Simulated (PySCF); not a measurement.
One ligand Y is varied and pulled off as a radical: Hf(F)3–Y. All species are isolated molecules in the gas phase. One relaxed conformer stands for each flexible species; it need not be the lowest. Multiplicities are imposed; where one is given, others were not computed. Strings in code marks are SMILES.

The dipole moment from two functionals at the same geometries (PBE-D3(BJ)/def2-SVP), both in PySCF: PBE-D3(BJ)/def2-TZVP and B3LYP-D3(BJ)/def2-TZVP. B3LYP has the VWN-RPA correlation part, as in Gaussian. 

| species | B3LYP-D3(BJ)/def2-TZVP (D) |
|---|---|
| [Hf(F)3], left once Y is removed as a radical | 0.02 |
| Y = F ([Hf(F)4]) | 0.00 |
| Y = Br ([Hf(F)3(Br)]) | 0.18 |
| free radical OH (`[OH]`) | 1.78 |
| free radical CH3 | 0.00 |
| free radical SH | 0.86 |

Problem. What does PBE-D3(BJ)/def2-TZVP give for each?

Solution. 
- [Hf(F)3], left once Y is removed as a radical: 0.02
- Y = F ([Hf(F)4]): 0.00
- Y = Br ([Hf(F)3(Br)]): 0.11
- free radical OH (`[OH]`): 1.73
- free radical CH3: 0.00
- free radical SH: 0.87
Over these rows, drawn at random from the members with no instability flagged (it was tested for open shells, ions and some series alone), PBE minus B3LYP-D3(BJ): mean -0.02 D, from -0.07 D to +0.01 D.
